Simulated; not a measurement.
We consider HgS (P3₂21, No. 154), described by r²SCAN-D4 (plane waves, PAW).

The input as run:

Input:
```yaml
crystal:
  lattice:
    - [2.1001294571, -3.6375309222, 0.0]
    - [2.1001294571, 3.6375309222, 0.0]
    - [0.0, 0.0, 9.5690546025]
  atoms:
    - { symbol: Hg, position: [0.7322488239, 0.0, 0.6666666667] }
    - { symbol: Hg, position: [0.0, 0.7322488239, 0.3333333333] }
    - { symbol: Hg, position: [0.2677511761, 0.2677511761, 0.0] }
    - { symbol: S, position: [0.4839820047, 0.0, 0.1666666667] }
    - { symbol: S, position: [0.0, 0.4839820047, 0.8333333333] }
    - { symbol: S, position: [0.5160179953, 0.5160179953, 0.5] }
basis:
  ecutwfc: 560
  ecutrho_ratio: 4
  xc_grid: 3
kpoints:
  mp_grid: { grid: [12, 12, 4] }
  band_path:
    path:
      - [0.0, 0.0, 0.0]
      - [0.0625, 0.0, 0.0]
      - [0.125, 0.0, 0.0]
      - [0.1875, 0.0, 0.0]
      - [0.25, 0.0, 0.0]
      - [0.3125, 0.0, 0.0]
      - [0.375, 0.0, 0.0]
      - [0.4375, 0.0, 0.0]
      - [0.5, 0.0, 0.0]
      - [0.458333, 0.083333, 0.0]
      - [0.416667, 0.166667, 0.0]
      - [0.375, 0.25, 0.0]
      - [0.333333, 0.333333, 0.0]
      - [0.3, 0.3, 0.0]
      - [0.266667, 0.266667, 0.0]
      - [0.233333, 0.233333, 0.0]
      - [0.2, 0.2, 0.0]
      - [0.166667, 0.166667, 0.0]
      - [0.133333, 0.133333, 0.0]
      - [0.1, 0.1, 0.0]
      - [0.066667, 0.066667, 0.0]
      - [0.033333, 0.033333, 0.0]
      - [0.0, 0.0, 0.25]
      - [0.0, 0.0, 0.5]
      - [0.0625, 0.0, 0.5]
      - [0.125, 0.0, 0.5]
      - [0.1875, 0.0, 0.5]
      - [0.25, 0.0, 0.5]
      - [0.3125, 0.0, 0.5]
      - [0.375, 0.0, 0.5]
      - [0.4375, 0.0, 0.5]
      - [0.5, 0.0, 0.5]
      - [0.458333, 0.083333, 0.5]
      - [0.416667, 0.166667, 0.5]
      - [0.375, 0.25, 0.5]
      - [0.333333, 0.333333, 0.5]
      - [0.3, 0.3, 0.5]
      - [0.266667, 0.266667, 0.5]
      - [0.233333, 0.233333, 0.5]
      - [0.2, 0.2, 0.5]
      - [0.166667, 0.166667, 0.5]
      - [0.133333, 0.133333, 0.5]
      - [0.1, 0.1, 0.5]
      - [0.066667, 0.066667, 0.5]
      - [0.033333, 0.033333, 0.5]
      - [0.5, 0.0, 0.25]
      - [0.333333, 0.333333, 0.25]
    npoints: 1
hamiltonian:
  xc: r2scan
  dispersion: d4
  pseudopotentials: { kind: paw }
scf:
  occupations: { method: fermi_dirac, width: 0.01 }
  convergence: { dr2_threshold: 0.0000000006 }
output:
  forces: true
  stress: true
  eigenvalues: true
  write_bands: true
```

Excerpt of the program's output:

```
Crystal: 6 atoms, lattice volume = 146.201 Å³
Basis set: ecut = 560 eV, 4387 PW (Γ), exchange–correlation on 108×108×225 points (27 copies of the dense FFT grid, shifted against one another)
Bands: 47, of which v1, the nominal top of the filled ones, is band 39 counted from 1 (38 counted from 0)
Symmetry: 6 space group operations
Space group: P3221 (ITA 154), of the structure as read, at distance tolerance 5.3e-5 Å
k-points: 69 of 576 (time reversal used)
Functional: x = r2scan, c = r2scan; τ floored in thin density (d = 2e-4 eV/Å³)
SCF iter   1: F=—  HF=-44203.090398 eV  |F-HF|=—  |Δ(HF+E_count)|=         —  Δρ=7.93e-3  dr2=5.93e-2  dr2_τ=8.26e-2
SCF iter   2: F=—  HF=-44203.099613 eV  |F-HF|=—  |Δ(HF+E_count)|=   9.22e-3  Δρ=3.93e-3  dr2=9.84e-3  dr2_τ=2.39e-3
  ...
SCF iter   7: F=—  HF=-44203.101016 eV  |F-HF|=—  |Δ(HF+E_count)|=   6.68e-8  Δρ=1.57e-6  dr2=3.48e-9  dr2_τ=2.82e-10
SCF iter   8: F=-44203.101016 eV  HF=-44203.101016 eV  |F-HF|=8.00e-11  |Δ(HF+E_count)|=   1.94e-9  Δρ=2.83e-7  dr2=1.19e-10  dr2_τ=1.24e-11
SCF 1 converged in 8 iterations: F = -44203.101016 eV  dr2 = 1.19e-10
SCF converged after 8 iterations
Free energy (F): -44203.101016 eV
Internal energy: -44203.101016 eV  (E = F + TS)
E sigma→0 (E₀):  -44203.101016 eV
Fermi energy:    8.986723 eV
--- Forces (eV/Å), atoms counted from 1 ---
  atom   1  Hg     0.00078038    -0.00135165    -0.00000000
  atom   2  Hg     0.00078038     0.00135165     0.00000000
  atom   3  Hg    -0.00156076    -0.00000000    -0.00000000
  atom   4  S     -0.00042530     0.00073664     0.00000000
  atom   5  S     -0.00042530    -0.00073664    -0.00000000
  atom   6  S      0.00085059     0.00000000     0.00000000
--- Stress (GPa, compression-positive) ---
        0.003721       0.000000      -0.000000
        0.000000       0.003721       0.000000
        0.000000       0.000000       0.011595
  P = ⅓ Tr σ = 0.0063 GPa (0.063 kbar)
```

The PAW data were made under PBE.
